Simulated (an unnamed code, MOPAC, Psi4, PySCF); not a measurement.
Relaxed torsion scan: acetic acid, SMILES CC(=O)O. Scanned: dihedral O4–C2–O3–H8; all other coordinates were relaxed at B3LYP-D3(BJ)/def2-SVP. Points at φ and −φ are mirror images.

Atom numbering (GFN2-xTB optimised geometry, Å):
```
8

C     -0.9545    -0.1551     0.0169
C      0.4565     0.3124    -0.1937
O      1.3325    -0.4403     0.4878
O      0.7990     1.2377    -0.8770
H     -1.6390     0.4703    -0.5468
H     -1.0403    -1.1902    -0.3044
H     -1.1917    -0.1105     1.0770
H      2.2374    -0.1241     0.3401
```

Methods: RKS-B3LYP/6-31G* = PySCF 2.14.0 with restricted B3LYP/6-31G*, spherical d // B3LYP-D3(BJ)/def2-SVP; PBE-D3(BJ)/def2-TZVP // B3LYP-D3(BJ)/def2-SVP (Psi4); RHF/LANL2DZ = restricted Hartree-Fock/LANL2DZ // B3LYP-D3(BJ)/def2-SVP (PySCF); PM6, restricted, heats of formation // B3LYP-D3(BJ)/def2-SVP (MOPAC); MP2/cc-pVTZ = MP2 on RHF/cc-pVTZ, frozen core // B3LYP-D3(BJ)/def2-SVP run with the unnamed code; CCSD(T)/cc-pVTZ = unnamed code with CCSD(T) on RHF/cc-pVTZ, frozen core // B3LYP-D3(BJ)/def2-SVP.

Energies in mEh, each method relative to its own lowest point.

```
φ / °  RKS-B3LYP/6-31G*  PBE-D3(BJ)/def2-TZVP  RHF/LANL2DZ   PM6  MP2/cc-pVTZ  CCSD(T)/cc-pVTZ
-----  ----------------  --------------------  -----------  ----  -----------  ---------------
-160               11.3                   9.6         13.2   9.4         10.3             10.0
-140               15.3                  13.6         15.9  11.8         14.0             13.6
-120               19.9                  18.4         18.6  14.5         18.5             17.8
-100               22.5                  21.4         19.5  15.5         21.0             20.3
-80                21.1                  20.0         17.5  13.8         19.7             19.1
-60                15.7                  14.7         12.9   9.7         14.6             14.2
-40                 8.4                   7.8          6.9   4.9          7.8              7.6
-20                 2.4                   2.2          2.0   1.3          2.2              2.1
0                   0.0                   0.0          0.0   0.0          0.0              0.0
20                  2.4                   2.2          2.0   1.3          2.2              2.1
40                  8.4                   7.8          6.9   4.9          7.8              7.6
60                 15.7                  14.7         12.9   9.7         14.6             14.2
80                 21.1                  20.0         17.5  13.8         19.7             19.1
100                22.5                  21.4         19.5  15.5         21.0             20.3
120                19.9                  18.4         18.6  14.5         18.5             17.8
140                15.3                  13.6         15.9  11.8         14.0             13.6
160                11.3                   9.6         13.2   9.4         10.3             10.0
180                 9.8                   8.1         12.1   8.4          8.8              8.5
```

Root-mean-square difference from the CCSD(T)/cc-pVTZ profile, itself a level with limits, after the best constant shift (mEh): RKS-B3LYP/6-31G* 0.7, PBE-D3(BJ)/def2-TZVP 0.5, RHF/LANL2DZ 1.7, PM6 1.8, MP2/cc-pVTZ 0.2.
